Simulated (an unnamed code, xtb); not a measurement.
PBE-D3(BJ) against CCSD(T) for SiH2, multiplicity 1. Each level is taken at its own relaxed geometries (xtb for GFN1-xTB; the unnamed code for the rest; where no basis is named, def2-TZVP; correlated levels with the program's default frozen cores; DFT functionals carry a dispersion term only where D3 is named; B3LYP without a tag has the VWN-RPA local term).

The structure compared is the lowest at CCSD(T) among those that both levels reach and that pass the checks made (modes over 15 cm⁻¹, clear bonding, no singlet with degenerate open orbitals and, where defined, T1 under 0.022 for singlets or 0.03 for open shells and <S²> within 0.1 of the pure value). Its geometry at PBE-D3(BJ):

```xyz
3

Si     0.0717    -0.0013     0.7187
H     -0.0398    -1.0921    -0.3609
H     -0.0319     1.0933    -0.3578
```
Charge 0, spin multiplicity 1.

| quantity | GFN1-xTB | B3LYP/6-31G* | PBE-D3(BJ) | PBE0-D3(BJ) | CCSD(T) |
|---|---|---|---|---|---|
| mean Si–H bond (Å) | 1.502 | 1.531 | 1.539 | 1.526 | … |
| highest mode (cm⁻¹) | 1978 | 2050 | 1980 | 2052 | … |
| harmonic zero-point energy (kcal/mol) | 7.15 | 7.34 | 7.05 | 7.31 | … |

Q: Estimate the withheld CCSD(T) values from the levels shown.

A: 
- mean Si–H bond (Å), CCSD(T): 1.518
- highest mode (cm⁻¹), CCSD(T): 2084
- harmonic zero-point energy (kcal/mol), CCSD(T): 7.43

PBE-D3(BJ) − CCSD(T): mean Si–H bond (Å) +0.020; highest mode (cm⁻¹) -104; harmonic zero-point energy (kcal/mol) -0.38.

The ab initio and DFT runs are restricted. Only some starts were tried; other isomers or loose complexes may lie lower. Modes are matched by rank, not by symmetry. 

CCSD(T) is a level with limits of its own, so these are differences from it and not errors. Differences are taken before rounding.
CCSD(T): The log notes that the restricted HF determinant, a minimum among restricted ones, is lowered by spin polarisation, as is common in HF with low-lying triplets, stretched bonds or diradicals.
Bonds are judged by distance (1.2 times the sum of covalent radii, 1.32 for bridging hydrogen, 1.5 where pieces are held stiffly; atoms across a flat four-ring of two O, N, S or halogen bridges, and doubly bridged s-block atoms, are not joined).
